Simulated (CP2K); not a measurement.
# PM6 run of CH4N (SMILES [CH2]N)

What is the vertical electron affinity of CH4N at PM6? 

The calculation is run with CP2K 2026.2.

2 further runs of the same task are left out: 2 set aside as unsound or not needed.

## (1) The structure to begin with

CH4N has 6 atoms, charge 0, and is taken as a doublet. As SMILES, `[CH2]N`. Geometry: relaxed at PBE0-D4/def2-TZVP. This is one conformer, not always the lowest.

Bond lengths: C1–N2 1.386 Å, C1–H3 1.082 Å, C1–H4 1.082 Å, N2–H5 1.008 Å, N2–H6 1.008 Å. Angles: C1–N2–H5 115.5°, C1–N2–H6 115.5°, N2–C1–H3 116.9°, N2–C1–H4 116.8°, H5–N2–H6 111.4°, H3–C1–H4 118.6°.

## (2) A single-point energy at PM6

The input, calc.inp:

```
&GLOBAL
  PROJECT_NAME calc
  RUN_TYPE ENERGY
  PRINT_LEVEL MEDIUM
&END GLOBAL
&FORCE_EVAL
  METHOD Quickstep
  &DFT
    CHARGE 0
    MULTIPLICITY 2
    LSD T
    &QS
      METHOD PM6
      EPS_DEFAULT 1.0E-10
      &SE
        &COULOMB
          CUTOFF [angstrom] 50
          RC_RANGE [angstrom] 0
        &END COULOMB
        &EXCHANGE
          CUTOFF [angstrom] 50
          RC_RANGE [angstrom] 0
        &END EXCHANGE
      &END SE
    &END QS
    &POISSON
      PERIODIC NONE
      POISSON_SOLVER ANALYTIC
    &END POISSON
    &SCF
      SCF_GUESS ATOMIC
      EPS_SCF 1.0E-07
      MAX_SCF 150
      ADDED_MOS 4
      &DIAGONALIZATION
        ALGORITHM STANDARD
      &END DIAGONALIZATION
      &MIXING
        METHOD DIRECT_P_MIXING
        ALPHA 0.4
      &END MIXING
    &END SCF
    &PRINT
      &MOMENTS
        PERIODIC F
        REFERENCE COM
        MAX_MOMENT 1
      &END MOMENTS
      &MO ON
        ENERGIES T
        OCCUPATION_NUMBERS T
        NDIGITS 6
        &EACH
          QS_SCF 0
        &END EACH
        ADD_LAST NUMERIC
      &END MO
      &HIRSHFELD OFF
      &END HIRSHFELD
    &END PRINT
  &END DFT
  &SUBSYS
    &CELL
      ABC [angstrom] 12.5 12.8 11
      PERIODIC NONE
    &END CELL
    &COORD
      C      5.972650     5.854900     5.351200
      N      6.660950     6.970700     5.800700
      H      5.007050     5.663300     5.799200
      H      6.567750     5.013400     5.023000
      H      7.492950     7.204900     5.282200
      H      6.096050     7.786600     5.977000
    &END COORD
  &END SUBSYS
&END FORCE_EVAL
```

The run is started by

```
$ OMP_NUM_THREADS=1 cp2k.psmp -i calc.inp > calc.out 2>&1
```

The program printed:

```text
CP2K| version string:                                       CP2K version 2026.2
[...]
 GLOBAL| Method name                                                        CP2K
[...]
 GLOBAL| Run type                                                         ENERGY
[...]
                             - Atoms:                                          6
[...]
                             - Spherical basis functions:                     12
[...]
 Number of electrons:                                                          7
[...]
     1 P_Mix/Diag. 0.40E+00    0.0     0.39673083        -9.2753237182 -9.28E+00
[...]
    20 DIIS/Diag.  0.11E-06    0.0     0.00000008       -13.0711027224 -1.63E-13
  *** SCF run converged in    20 steps ***
  Core-core repulsion energy [eV]:                            512.99159443086648
  Core Hamiltonian energy [eV]:                              -570.72170824491809
  Two-electron integral energy [eV]:                         -595.90535958861608
  Electronic energy [eV]:                                    -868.67438803922607
  Total energy [eV]:                                         -355.68279360835965
  Atomic reference energy [eV]:                               356.48891659744231
  Heat of formation [kcal/mol]:                                18.58963922098753
[...]
 SE_DIPOLE| Moment [Debye]         -0.30481947      -1.19596272       0.38878843
 SE_DIPOLE| Derivative [a.u.]       0.00000000       0.00000000       0.00000000
 ENERGY| Total FORCE_EVAL ( QS ) energy [hartree]            -13.071102722424079
[...]
```

Wall time 0.44 s (1 thread of Arm Neoverse N1, shared host); peak memory 0.14 GiB.

## (3) The singlet anion, same level

The input, mol.inp:

```
&GLOBAL
    PROJECT_NAME mol
    RUN_TYPE ENERGY
    PRINT_LEVEL MEDIUM
&END GLOBAL
&FORCE_EVAL
    METHOD Quickstep
    &DFT
        CHARGE -1
        &QS
            METHOD PM6
            EPS_DEFAULT 1.0E-10
            &SE
                &COULOMB
                    CUTOFF [angstrom] 50
                    RC_RANGE [angstrom] 0
                &END COULOMB
                &EXCHANGE
                    CUTOFF [angstrom] 50
                    RC_RANGE [angstrom] 0
                &END EXCHANGE
            &END SE
        &END QS
        &POISSON
            PERIODIC NONE
            POISSON_SOLVER ANALYTIC
        &END POISSON
        &SCF
            SCF_GUESS ATOMIC
            EPS_SCF 1.0E-07
            MAX_SCF 150
            ADDED_MOS 4
            &DIAGONALIZATION
                ALGORITHM STANDARD
            &END DIAGONALIZATION
            &MIXING
                METHOD DIRECT_P_MIXING
                ALPHA 0.4
            &END MIXING
        &END SCF
        &PRINT
            &MOMENTS
                PERIODIC F
                REFERENCE COM
                MAX_MOMENT 1
            &END MOMENTS
            &MO ON
                ENERGIES T
                OCCUPATION_NUMBERS T
                NDIGITS 6
                &EACH
                    QS_SCF 0
                &END EACH
                ADD_LAST NUMERIC
            &END MO
            &HIRSHFELD OFF
            &END HIRSHFELD
        &END PRINT
    &END DFT
    &SUBSYS
        &CELL
            ABC 12.5 12.8 11
            PERIODIC NONE
        &END CELL
        &COORD
            C      5.972650     5.854900     5.351200
            N      6.660950     6.970700     5.800700
            H      5.007050     5.663300     5.799200
            H      6.567750     5.013400     5.023000
            H      7.492950     7.204900     5.282200
            H      6.096050     7.786600     5.977000
        &END COORD
    &END SUBSYS
&END FORCE_EVAL
```

The run is started by

```
$ OMP_NUM_THREADS=1 cp2k.psmp -i mol.inp > mol.out 2>&1
```

The program printed:

```text
CP2K| version string:                                       CP2K version 2026.2
[...]
 GLOBAL| Method name                                                        CP2K
[...]
 GLOBAL| Run type                                                         ENERGY
[...]
                             - Atoms:                                          6
[...]
                             - Spherical basis functions:                     12
[...]
 Number of electrons:                                                         14
[...]
     1 P_Mix/Diag. 0.40E+00    0.0     0.70816637        -9.4031855946 -9.40E+00
[...]
    22 DIIS/Diag.  0.55E-07    0.0     0.00000005       -13.0232323237 -3.91E-14
  *** SCF run converged in    22 steps ***
  Core-core repulsion energy [eV]:                            512.99159443086648
  Core Hamiltonian energy [eV]:                              -602.13032985405425
  Two-electron integral energy [eV]:                         -530.48287677785288
  Electronic energy [eV]:                                    -867.37176824298069
  Total energy [eV]:                                         -354.38017381211426
  Atomic reference energy [eV]:                               356.48891659744231
  Heat of formation [kcal/mol]:                                48.62876771907777
[...]
 SE_DIPOLE| Moment [Debye]         -1.13909193      -2.34649109      -0.32532579
 SE_DIPOLE| Derivative [a.u.]       0.00000000       0.00000000       0.00000000
 ENERGY| Total FORCE_EVAL ( QS ) energy [hartree]            -13.023232323655971
[...]
```

It took 0.4 s on 1 thread of Arm Neoverse N1, shared host; peak memory 0.14 GiB.

## (4) What came out

Level: PM6.

| quantity | value |
| --- | --- |
| doublet CH4N: total energy | -13.07110 Eh |
| doublet CH4N: dipole moment | 1.29 D |
| doublet CH4N: HOMO energy (highest over α and β) | -8.06 eV |
| doublet CH4N: LUMO energy (lowest over α and β) | 1.49 eV |
| doublet CH4N: heat of formation | 18.6 kcal/mol |
| singlet anion: total energy | -13.02323 Eh |
| singlet anion: HOMO energy | 1.11 eV |
| singlet anion: LUMO energy | 11.19 eV |
| singlet anion: HOMO–LUMO gap | 10.08 eV |
| singlet anion: heat of formation | 48.6 kcal/mol |
| vertical electron affinity (to the singlet anion) | -1.303 eV |

**Reading.** The anion lies 1.30 eV (126 kJ/mol) above the neutral: the electron isn't bound at this level. 
